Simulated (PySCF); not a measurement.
**H3NO (hydroxylamine): levels of theory compared**

We compute a comparison of 6 runs (B3LYP/STO-6G, M06-2X/STO-6G, wB97X-V/STO-6G, CCSDT/STO-6G, CCSD(T)/STO-6G, FCI/STO-6G) of H3NO (hydroxylamine). Input form: a Python script.

The results are computed with PySCF 2.14.0.

10 further runs of the same task are left out: 2 that didn't finish, 8 set aside as unsound or not needed.

### 1 The molecule

H3NO has 5 atoms, charge 0, and is taken as a singlet. SMILES: `NO`. The O2–H5 distance was set to 2.706 Å, away from the relaxed value. At this shape a bond of the SMILES string is far longer than usual.

Bond lengths: N1–O2 1.432 Å, N1–H3 1.020 Å, N1–H4 1.020 Å. Angles: O2–N1–H3 105.6°, O2–N1–H4 105.6°, H3–N1–H4 107.4°.

### 2 The energy at B3LYP/STO-6G (run 1)

run.py reads:

```python
from pyscf import gto, dft

mol = gto.M(
    atom='''
N     -2.902542    -1.843483     1.113617
O     -1.861983     0.123136     2.653140
H     -2.870152    -3.430286     2.206219
H     -4.750278    -1.367026     0.845843
H      2.127151     1.913593     0.001002
''',
    verbose=3,
    spin=0,
    unit='bohr',
    basis='sto-6g',
    max_memory=1860,
)

mf = dft.RKS(mol, xc='b3lyp')
mf.grids.level = 5
mf.conv_tol = 1e-10
mf.kernel()
if not mf.converged:
    mf = mf.newton().run(mf.mo_coeff, mf.mo_occ)

e_tot = mf.e_tot
print('Final energy', e_tot)
```

The run is started by

```
$ OMP_NUM_THREADS=1 python run.py
```

Standard output:

```text
converged SCF energy = -130.936936912158
Final energy -130.93693691215822
```

Run time: 4.5 s. Hardware: 1 thread of Arm Neoverse V1, shared host; peak memory 0.17 GiB.

### 3 A single-point energy at M06-2X/STO-6G (run 2)

run.py reads:

```python
from pyscf import gto, dft

mol = gto.Mole()
mol.atom = '''
N   -1.535959  -0.975529   0.589301
O   -0.985319   0.065161   1.403981
H   -1.518819  -1.815229   1.167481
H   -2.513739  -0.723399   0.447601
H    1.125640   1.012630   0.000530
'''
mol.verbose = 3
mol.max_memory = 1860
mol.charge = 0
mol.basis = 'sto-6g'
mol.build()

mf = dft.RKS(mol)
mf.xc = 'm06-2x'
mf.conv_tol = 1e-10
mf.grids.level = 5
mf.kernel()
if not mf.converged:
    mf = mf.newton().run(mf.mo_coeff, mf.mo_occ)

energy = mf.e_tot
print('E(%s) = %.9f' % ('M06-2X', energy))
```

The run is started by

```
$ OMP_NUM_THREADS=1 python run.py
```

Standard output:

```text
SCF not converged.
SCF energy = -130.846072221784
converged SCF energy = -130.846072223186
E(M06-2X) = -130.846072223
```

Run time: 7.5 s. Hardware: 1 thread of Arm Neoverse V1, shared host; peak memory 0.24 GiB.

Runs 3 to 5 aren't shown in full; the table further down has their settings and results.

### 4 A single-point energy at FCI/STO-6G (run 6)

calc.py reads:

```python
from pyscf import gto, mcscf

mol = gto.Mole()
mol.atom = '''
N     -2.902542    -1.843483     1.113617
O     -1.861983     0.123136     2.653140
H     -2.870152    -3.430286     2.206219
H     -4.750278    -1.367026     0.845843
H      2.127151     1.913593     0.001002
'''
mol.basis = 'sto-6g'
mol.verbose = 3
mol.unit = 'bohr'
mol.max_memory = 1860
mol.build()

mf = mol.RHF()
mf.conv_tol = 1e-10
mf.kernel()
if not mf.converged:
    mf = mf.newton().run(mf.mo_coeff, mf.mo_occ)

cas = mcscf.CASCI(mf, mf.mo_coeff.shape[-1] - 2, (mol.nelec[0] - 2, mol.nelec[1] - 2))  # full CI above the frozen core
cas.fix_spin_(ss=0.0)
cas.kernel()
e_tot = cas.e_tot
print('Final energy', e_tot)
```

The run is started by

```
$ OMP_NUM_THREADS=1 python calc.py
```

Standard output:

```text
converged SCF energy = -130.13003806356
CASCI E = -130.493164345070  E(CI) = -48.7584939198534  S^2 = 0.0000000
Final energy -130.4931643450696
```

Run time: 3.9 s. Hardware: 1 thread of Arm Neoverse V1, shared host; peak memory 0.14 GiB.

### 5 Overview of the runs

| run | level | nlc grid | integration grid | energy (Eh) | dipole moment (D) of the reference | HOMO energy (eV) | LUMO energy (eV) | wall time |
| --- | --- | --- | --- | --- | --- | --- | --- | --- |
| 1 | B3LYP/STO-6G | – | 5 | -130.936937 | 2.77 | -3.09 | -1.47 | 4.5 s |
| 2 | M06-2X/STO-6G | – | 5 | -130.846072 | 2.46 | -3.89 | -0.48 | 7.5 s |
| 3 | wB97X-V/STO-6G | 1 | 5 | -130.870999 | 2.67 | -5.00 | 0.57 | 22 s |
| 4 | CCSDT/STO-6G | – | – | -130.492207 | 2.07 | -4.77 | 1.21 | 1.6 s |
| 5 | CCSD(T)/STO-6G | – | – | -130.496720 | 2.07 | -4.77 | 1.21 | 1 s |
| 6 | FCI/STO-6G | – | – | -130.493164 | 2.07 | -4.77 | 1.21 | 3.9 s |

### 6 Summary of results

| quantity | value |
| --- | --- |
| run 6: total energy | -130.49316 Eh |
| run 6: dipole moment (Hartree–Fock density) | 2.07 D |
| run 6: HOMO energy (Hartree–Fock orbitals) | -4.77 eV |
| run 6: LUMO energy (Hartree–Fock orbitals) | 1.21 eV |
| run 6: HOMO–LUMO gap (Hartree–Fock orbitals) | 5.98 eV |
| run 6: correlation energy (2 core orbitals frozen) | -363.1 mEh |

What this shows: Against full CI in this basis: CCSDT +1.0 mEh; CCSD(T) -3.6 mEh. Over runs 1, 2, 3 the dipole moment (its size) runs from 2.46 D (M06-2X/STO-6G) to 2.77 D (B3LYP/STO-6G). Over runs 1, 2, 3 the HOMO–LUMO gap runs from 1.62 eV (B3LYP/STO-6G) to 5.57 eV (wB97X-V/STO-6G). Totals of different functionals can't be ranked against each other. In runs 1, 2, 3, 4, 5, 6 the basis is minimal, so the values are rough. In runs 1, 2, 3, 5 a closed-shell determinant meets a far-stretched bond, which it describes badly. All runs together took 40 s, the longest 22 s.
